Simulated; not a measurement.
System: fcc Ag. Method: PBEsol (plane waves, PAW).

Numerical settings: plane-wave cutoff 520 eV, 18×18×18 k mesh, Fermi–Dirac smearing 0.1 eV, perturbation theory, force constants from a 6×6×6 q mesh, no spin polarisation, scalar-relativistic PAW data made under PBE.

Quasi-harmonic results against temperature at zero pressure (zero-point motion included, B isothermal):

```tsv
T (K)	a (Å)	linear α (10⁻⁶/K)	B (GPa)	C_P (J/K per mol of atoms)	Grüneisen γ
100	4.0629	14.11	115.2	20.16	2.47
300	4.0769	18.85	107.2	25.56	2.52
400	4.0848	19.96	102.9	26.37	2.55
500	4.0932	21.09	98.5	27.08	2.57
800	4.1216	25.40	83.9	29.49	2.66
900	4.1325	27.40	78.5	30.54	2.69
1000	4.1444	29.87	72.8	31.81	2.74
```

The crystal is taken as a harmonic solid at every temperature: melting, phase changes and anharmonicity beyond the change of volume are not seen.

The program is a quantum-chemistry and plane-wave code.
